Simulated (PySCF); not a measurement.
PySCF was given this input for hydrogen peroxide, held in a planar trans form with a strongly shortened O–O bond (the equilibrium molecule is twisted about a clearly longer O–O bond, so its HOMO lies elsewhere):
```python
from pyscf import gto, scf, dft

mol = gto.Mole()
mol.atom = '''
    O     0.00029017    0.64522356   -0.01214168
    O    -0.00029017   -0.64522356    0.01214168
    H     0.94311055    0.99403527   -0.03396231
    H    -0.94311055   -0.99403527    0.03396231
'''
mol.basis = 'def2-sv(p)'
mol.verbose = 4
mol.build()

mf = dft.RKS(mol)
mf.xc = 'blyp'
mf.kernel()
```

Problem. Predict the dipole moment from BLYP/def2-SV(P) (PySCF).

Solution. 0.00 D

Problem. Give the number of basis functions at the level BLYP/def2-SV(P).

Solution. 32

Problem. What is the computed HOMO energy (BLYP/def2-SV(P))?

Solution. -3.84 eV
